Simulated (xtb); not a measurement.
HLi, charge -1, doublet, at the geometry of the source list (GFN-xTB shapes and energies of metal compounds can be far from the true ones) (a state made from the parent by changing its charge; the spin is typed, not shown lowest); GFN1-xTB in xtb.

Here is a job for xtb.
```
$ xtb mol.xyz --gfn 1 --chrg -1 --uhf 1 --hess --json

# file mol.xyz
2

Li     0.38270000     0.11610000    -0.55960000
H     -0.38270000    -0.11610000     0.55960000
```

What the program printed (banner, timings and long lists left out):

```
   ID    Z sym.   atoms
    1    3 Li     1
    2    1 H      2

           -------------------------------------------------
          |                Calculation Setup                |
           -------------------------------------------------

           -------------------------------------------------
          |                 G F N 1 - x T B                 |
           -------------------------------------------------

          ...................................................
          :                      SETUP                      :
          :.................................................:
          :  # basis functions                   6          :
          :  # atomic orbitals                   6          :
          :  # shells                            4          :
          :  # electrons                         3          :
          :  # halogen bonds                     0          :
          :  max. iterations                   250          :
          :  Hamiltonian                  GFN1-xTB          :
          :  restarted?                      false          :
          :  GBSA solvation                  false          :
          :  PC potential                    false          :
          :  electronic temp.          300.0000000     K    :
          :  accuracy                    1.0000000          :
          :  -> integral cutoff          0.2500000E+02      :
          :  -> integral neglect         0.1000000E-07      :
          :  -> SCF convergence          0.1000000E-05 Eh   :
          :  -> wf. convergence          0.2000000E-04 e    :
          :  Broyden damping             0.4000000          :
          :  net charge                         -1          :
          :  unpaired electrons                  1          :
          ...................................................

 iter      E             dE          RMSdq      gap      omega  full diag
   1     -1.0256445 -0.102564E+01  0.892E+00    1.41       0.0  T
   2     -1.0347654 -0.912085E-02  0.434E+00    1.48       1.0  T
   3     -1.0357285 -0.963123E-03  0.859E-01    1.51       1.0  T
   4     -1.0357318 -0.331844E-05  0.207E-01    1.52       1.0  T
   5     -1.0357326 -0.777848E-06  0.667E-02    1.52       1.1  T
   6     -1.0357327 -0.105518E-06  0.362E-03    1.52      19.5  T
   7     -1.0357327 -0.321400E-09  0.378E-05    1.52    1872.6  T
   8     -1.0357327 -0.224265E-13  0.194E-05    1.52    3640.8  T

   *** convergence criteria satisfied after 8 iterations ***

         :::::::::::::::::::::::::::::::::::::::::::::::::::::
         ::                     SUMMARY                     ::
         :::::::::::::::::::::::::::::::::::::::::::::::::::::
         :: total energy              -1.028669305103 Eh    ::
         :: gradient norm              0.041073174930 Eh/a0 ::
         :: HOMO-LUMO gap              1.515550429476 eV    ::
         ::.................................................::
         :: SCC energy                -1.035732680246 Eh    ::
         :: -> electrostatic           0.079812603316 Eh    ::
         :: repulsion energy           0.007145187886 Eh    ::
         :: dispersion energy         -0.000081812743 Eh    ::
         :: halogen bond corr.         0.000000000000 Eh    ::
         :: add. restraining           0.000000000000 Eh    ::
         :: total charge              -1.000000000000 e     ::
         :::::::::::::::::::::::::::::::::::::::::::::::::::::

           -------------------------------------------------
          |                Numerical Hessian                |
           -------------------------------------------------
step length          :   0.00500
SCC accuracy         :   0.30000
Hessian scale factor :   1.00000
frozen atoms in %    :   0.00000    0
RMS gradient         :   0.04107 !! INCOMPLETELY OPTIMIZED GEOMETRY !!

writing file <hessian>.

 vibrational frequencies (cm⁻¹)
eigval :        0.00     0.00     0.00     0.00     0.00  1684.94
           -------------------------------------------------
          |                Property Printout                |
           -------------------------------------------------

    * Orbital Energies and Occupations

         #    Occupation            Energy/Eh            Energy/eV
      -------------------------------------------------------------
         1        2.0000           -0.2446284              -6.6567
         2        1.0000           -0.1071397              -2.9154 (HOMO)
         3                         -0.0514443              -1.3999 (LUMO)
         4                         -0.0514443              -1.3999
         5                          0.1697319               4.6186
         6                          0.5151495              14.0179
      -------------------------------------------------------------
                  HL-Gap            0.0556955 Eh            1.5156 eV
             Fermi-level           -0.1277463 Eh           -3.4762 eV

  Mulliken/CM5 charges         n(s)   n(p)   n(d)
     1Li   -0.86376 -0.87401   1.106  0.758  0.000
     2H    -0.13624 -0.12599   1.136  0.000  0.000

Wiberg/Mayer (AO) data.
largest (>0.10) Wiberg bond orders for each atom

 ---------------------------------------------------------------------------
     #   Z sym  total        # sym  WBO       # sym  WBO       # sym  WBO
 ---------------------------------------------------------------------------
     1   3 Li   1.000 --     2 H    1.000
     2   1 H    1.000 --     1 Li   1.000
 ---------------------------------------------------------------------------

Topologies differ in total number of bonds
Writing topology from bond orders to xtbtopo.mol

 dipole moment from electron density (au)
Molecule has the following symmetry elements: (Cinf) (sigma)
It seems to be the Cinfv point group
     X       Y       Z
  -0.5695  -0.1728   0.8327  total (Debye):    2.602

           -------------------------------------------------
          |               Frequency Printout                |
           -------------------------------------------------
 vibrational frequencies (cm⁻¹)
eigval :        0.00     0.00     0.00     0.00     0.00  1684.94
 reduced masses (amu)
   1:  1.76   2:  1.76   3:  6.19   4:  6.19   5:  6.19   6:  1.76
 IR intensities (km·mol⁻¹)
   1:  0.47   2:  0.47   3:122.66   4:122.66   5:122.66   6:322.62
 Raman intensities (Ä⁴*amu⁻¹)
   1:  0.00   2:  0.00   3:  0.00   4:  0.00   5:  0.00   6:  0.00
 output can be read by thermo (or use thermo option).
 writing <g98.out> molden fake output.
 recommended (thermochemical) frequency scaling factor: 1.0
           -------------------------------------------------
          |             Thermodynamic Functions             |
           -------------------------------------------------

cin symmetry found (for desy threshold:  0.10E+00) used in thermo

          ...................................................
          :                      SETUP                      :
          :.................................................:
          :  # frequencies                           1      :
          :  # imaginary freq.                       0      :
          :  linear?                              true      :
          :  only rotor calc.                    false      :
          :  symmetry                              cin      :
          :  rotational number                       1      :
          :  scaling factor                  1.0000000      :
          :  rotor cutoff                   50.0000000 cm⁻¹ :
          :  imag. cutoff                  -20.0000000 cm⁻¹ :
          :.................................................:

    mode    ω/cm⁻¹     T·S(HO)/kcal·mol⁻¹    T·S(FR)/kcal·mol⁻¹   T·S(vib)
   ------------------------------------------------------------------------
   ------------------------------------------------------------------------

   temp. (K)  partition function   enthalpy   heat capacity  entropy
                                   cal/mol     cal/K/mol   cal/K/mol   J/K/mol
 298.15  VIB   1.00                    1.418      0.039      0.005
         ROT   20.5                  592.502      1.987      7.987
         INT   20.5                  593.920      2.026      7.992
         TR   0.217E+26             1481.254      4.968     32.155
         TOT                        2075.1736     6.9941    40.1477   167.9779

       T/K    H(0)-H(T)+PV         H(T)/Eh          T*S/Eh         G(T)/Eh
   ------------------------------------------------------------------------
    298.15    0.330700E-02    0.714557E-02    0.190755E-01   -0.119299E-01
   ------------------------------------------------------------------------

         :::::::::::::::::::::::::::::::::::::::::::::::::::::
         ::                  THERMODYNAMIC                  ::
         :::::::::::::::::::::::::::::::::::::::::::::::::::::
         :: total free energy          -1.040599195274 Eh   ::
         ::.................................................::
         :: total energy               -1.028669305103 Eh   ::
         :: zero point energy           0.003838574081 Eh   ::
         :: G(RRHO) w/o ZPVE           -0.015768464251 Eh   ::
         :: G(RRHO) contrib.           -0.011929890171 Eh   ::
         :::::::::::::::::::::::::::::::::::::::::::::::::::::

           -------------------------------------------------
          | TOTAL ENERGY               -1.028669305103 Eh   |
          | TOTAL ENTHALPY             -1.021523731349 Eh   |
          | TOTAL FREE ENERGY          -1.040599195274 Eh   |
          | GRADIENT NORM               0.041073171417 Eh/α |
          | HOMO-LUMO GAP               1.515550347696 eV   |
           -------------------------------------------------
########################################################################
[WARNING] Runtime exception occurred
-1- hessian_numhess: Hessian on incompletely optimized geometry!
########################################################################

normal termination of xtb
```
